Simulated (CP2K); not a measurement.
**CH2AlN (SMILES N#[C][AlH2]) at PM6**

What is the vertical ionisation energy of CH2AlN at PM6? 

The calculation is run with CP2K 2026.2.

5 further runs of the same task are left out: 4 that didn't finish, 1 set aside as unsound or not needed. Runs told in other sessions of the task aren't counted.

## 1. The molecule

CH2AlN: 5 atoms, total charge 0, spin state singlet. As SMILES, `N#[C][AlH2]`. The shape is that of a PBE0-D4/def2-TZVP optimisation.

Bond lengths: N1–C2 1.154 Å, C2–Al3 1.938 Å, Al3–H4 1.573 Å, Al3–H5 1.572 Å. Angles: N1–C2–Al3 180.0°, C2–Al3–H4 117.0°, C2–Al3–H5 117.0°, H4–Al3–H5 126.1°.

## 2. A single-point energy at PM6

The input, molecule.inp:

```
&GLOBAL
  PROJECT molecule
  RUN_TYPE ENERGY
  PRINT_LEVEL MEDIUM
&END GLOBAL
&FORCE_EVAL
  METHOD Quickstep
  &DFT
    &QS
      METHOD PM6
      EPS_DEFAULT 1.0E-10
      &SE
        &COULOMB
          CUTOFF [angstrom] 50
          RC_RANGE [angstrom] 0
        &END COULOMB
        &EXCHANGE
          CUTOFF [angstrom] 50
          RC_RANGE [angstrom] 0
        &END EXCHANGE
      &END SE
    &END QS
    &POISSON
      PERIODIC NONE
      POISSON_SOLVER ANALYTIC
    &END POISSON
    &SCF
      SCF_GUESS ATOMIC
      EPS_SCF 1.0E-06
      MAX_SCF 40
      &OT
        MINIMIZER DIIS
        PRECONDITIONER FULL_ALL
      &END OT
      &OUTER_SCF
        EPS_SCF 1.0E-06
        MAX_SCF 8
      &END OUTER_SCF
    &END SCF
    &PRINT
      &MOMENTS
        PERIODIC F
        REFERENCE COM
        MAX_MOMENT 1
      &END MOMENTS
      &MO_CUBES
        NLUMO 3
        NHOMO -1
        WRITE_CUBE F
      &END MO_CUBES
      &HIRSHFELD OFF
      &END HIRSHFELD
    &END PRINT
  &END DFT
  &SUBSYS
    &CELL
      ABC 13 13.2 12.5
      PERIODIC NONE
    &END CELL
    &COORD
      SCALED T
      N    0.61584615   0.37692424   0.60057600
      C    0.56445385   0.42601515   0.54598400
      Al   0.47819231   0.50843939   0.45427200
      H    0.38415385   0.45443182   0.39942400
      H    0.50876923   0.62307576   0.44163200
    &END COORD
  &END SUBSYS
&END FORCE_EVAL
```

The run is started by

```
$ OMP_NUM_THREADS=1 cp2k.psmp -i molecule.inp -o molecule.out
```

Output:

```text
CP2K| version string:                                       CP2K version 2026.2
[...]
 GLOBAL| Method name                                                        CP2K
[...]
 GLOBAL| Run type                                                         ENERGY
[...]
                             - Atoms:                                          5
[...]
                             - Spherical basis functions:                     19
[...]
 Number of electrons:                                                         14
[...]
     1 OT DIIS     0.15E+00    0.0     0.50261957       -10.8552729622 -1.09E+01
[...]
     4 OT DIIS     0.15E+00    0.0     0.00000078       -13.8564912650 -3.54E-10
  *** SCF run converged in     4 steps ***
  Core-core repulsion energy [eV]:                            453.70882376474617
  Core Hamiltonian energy [eV]:                              -598.13521158470337
  Two-electron integral energy [eV]:                         -465.25582979335616
  Electronic energy [eV]:                                    -830.76312648138151
  Total energy [eV]:                                         -377.05430271663522
  Atomic reference energy [eV]:                               380.98532521018052
  Heat of formation [kcal/mol]:                                90.65153942297709
[...]
 SE_DIPOLE| Moment [Debye]          2.27090141      -2.20324282       2.32068559
 SE_DIPOLE| Derivative [a.u.]       0.00000000       0.00000000       0.00000000
 *** WARNING in qs_scf_post_se.F:140 :: Printing of MO cube files not ***
 *** implemented for Semi-Empirical method.                           ***
 ENERGY| Total FORCE_EVAL ( QS ) energy [hartree]            -13.856491264989009
[...]
```

Run time: 0.98 s. Hardware: 1 thread of Intel Xeon 6975P-C (Granite Rapids), shared host; peak memory 0.19 GiB.

## 3. The doublet cation, same level

The input, calc.inp:

```
&GLOBAL
   PROJECT calc
   RUN_TYPE ENERGY
   PRINT_LEVEL MEDIUM
&END GLOBAL

&FORCE_EVAL
   METHOD QS
   &DFT
      CHARGE 1
      MULTIPLICITY 2
      UKS T
      ! Quickstep
      &QS
         METHOD PM6
         EPS_DEFAULT 1.0E-10
         &SE
            &COULOMB
               CUTOFF [angstrom] 50
               RC_RANGE [angstrom] 0
            &END COULOMB
            &EXCHANGE
               CUTOFF [angstrom] 50
               RC_RANGE [angstrom] 0
            &END EXCHANGE
         &END SE
      &END QS
      ! isolated system
      &POISSON
         PERIODIC NONE
         POISSON_SOLVER ANALYTIC
      &END POISSON
      ! SCF settings
      &SCF
         SCF_GUESS ATOMIC
         EPS_SCF 1.0E-06
         MAX_SCF 40
         &OT ON
            MINIMIZER DIIS
            PRECONDITIONER FULL_ALL
         &END OT
         &OUTER_SCF
            EPS_SCF 1.0E-06
            MAX_SCF 8
         &END OUTER_SCF
      &END SCF
      &PRINT
         &MOMENTS
            PERIODIC F
            REFERENCE COM
            MAX_MOMENT 1
         &END MOMENTS
         &MO_CUBES
            NLUMO 3
            NHOMO -1
            WRITE_CUBE F
         &END MO_CUBES
         &HIRSHFELD OFF
         &END HIRSHFELD
      &END PRINT
   &END DFT
   ! structure
   &SUBSYS
      ! vacuum box
      &CELL
         ABC [angstrom] 13 13.2 12.5
         PERIODIC NONE
      &END CELL
      &COORD
         SCALED T
         N    0.61584615   0.37692424   0.60057600
         C    0.56445385   0.42601515   0.54598400
         Al   0.47819231   0.50843939   0.45427200
         H    0.38415385   0.45443182   0.39942400
         H    0.50876923   0.62307576   0.44163200
      &END COORD
   &END SUBSYS
&END FORCE_EVAL
```

The run is started by

```
$ OMP_NUM_THREADS=1 cp2k.psmp calc.inp > calc.out
```

Output:

```text
CP2K| version string:                                       CP2K version 2026.2
[...]
 GLOBAL| Method name                                                        CP2K
[...]
 GLOBAL| Run type                                                         ENERGY
[...]
                             - Atoms:                                          5
[...]
                             - Spherical basis functions:                     19
[...]
 Number of electrons:                                                          7
[...]
     1 OT DIIS     0.15E+00    0.0     0.27040848       -10.5020289109 -1.05E+01
[...]
    11 OT DIIS     0.15E+00    0.0     0.00000053       -13.4431688173 -2.30E-10
  *** SCF run converged in    11 steps ***
  Core-core repulsion energy [eV]:                            453.70882376474617
  Core Hamiltonian energy [eV]:                              -556.77400609253823
  Two-electron integral energy [eV]:                         -525.48408921585190
  Electronic energy [eV]:                                    -819.51605070046412
  Total energy [eV]:                                         -365.80722693571795
  Atomic reference energy [eV]:                               380.98532521018052
  Heat of formation [kcal/mol]:                               350.01528898715486
[...]
 SE_DIPOLE| Moment [Debye]         -0.72941402       0.70761253      -0.74564226
 SE_DIPOLE| Derivative [a.u.]       0.00000000       0.00000000       0.00000000
 *** WARNING in qs_scf_post_se.F:140 :: Printing of MO cube files not ***
 *** implemented for Semi-Empirical method.                           ***
 ENERGY| Total FORCE_EVAL ( QS ) energy [hartree]            -13.443168817288230
[...]
```

Run time: 1.3 s. Hardware: 1 thread of Intel Xeon 6975P-C (Granite Rapids), shared host; peak memory 0.19 GiB.

## 4. Results

Level: PM6.

```
                                          quantity           value
                      singlet CH2AlN: total energy    -13.85649 Eh
                     singlet CH2AlN: dipole moment          3.92 D
                 singlet CH2AlN: heat of formation   90.7 kcal/mol
                      doublet cation: total energy    -13.44317 Eh
                 doublet cation: heat of formation  350.0 kcal/mol
vertical ionisation energy (to the doublet cation)       11.247 eV
```

In words: Removing an electron at fixed nuclei costs 11.25 eV (259 kcal/mol).
